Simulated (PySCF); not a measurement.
NMR data simulated for an unnamed compound:

1H NMR (500 MHz, computed): δ 7.26 (m, 1H), 6.46 (m, 1H), 5.87 (m, 1H), 5.49 (m, 1H), 5.39 (m, 1H), 1.90 (d, 3H).

13C{1H} NMR (computed): δ 144.0 (CH), 141.8 (CH), 140.0 (CH), 126.6 (CH2), 16.3 (CH3).

[PySCF: PBE0/pcSseg-2 with gauge-including orbitals; geometry: PBE0-D3(BJ)/def2-TZVP; one conformer; in vacuum; no relativistic terms; equivalent nuclei averaged]

Chemical shifts δ = σref − σ; TMS for 1H, 13C, all at this level.

Question: Which of these does the molecule contain: a ketone, a vinyl group CH=CH2, a non-aromatic C=C double bond, a Si–CH3 group, a methoxy group?

Answer: 
- A ketone: no.
- A vinyl group CH=CH2: yes (δC 126.6, 144.0; δH 5.49 (m), 5.39 (m), 7.26 (m)).
- A non-aromatic C=C double bond: yes.
- A Si–CH3 group: no.
- A methoxy group: no.

The data belong to `InChI=1S/C5H8/c1-3-5-4-2/h3-5H,1H2,2H3/b5-4-`; they needn't prove each group on their own.

Carbon signals by region: 4 in the sp2 and nitrile region (100–160 ppm), 1 below 50 ppm.

Shifts are as computed. Against solution values, carbons near 30 ppm lie about +3 ppm off and those near 130 ppm about +9 ppm. Of 1211 compounds with measured shifts, 218 miss one by over three times the rms of a fit or turn the order of signals round; such compounds aren't used in these exercises. Multiplicities follow the n + 1 count of equivalent neighbours, as no J values were calculated; m marks all less simple cases, F and P coupling included.

Time and hardware: the PBE0/pcSseg-2 NMR shielding run behind this (13 atoms in its input) needed 24 s of wall time on 2 threads of Intel Xeon Platinum 8375C, with a peak memory of 1.9 GiB. The host was shared, so the time is rough.
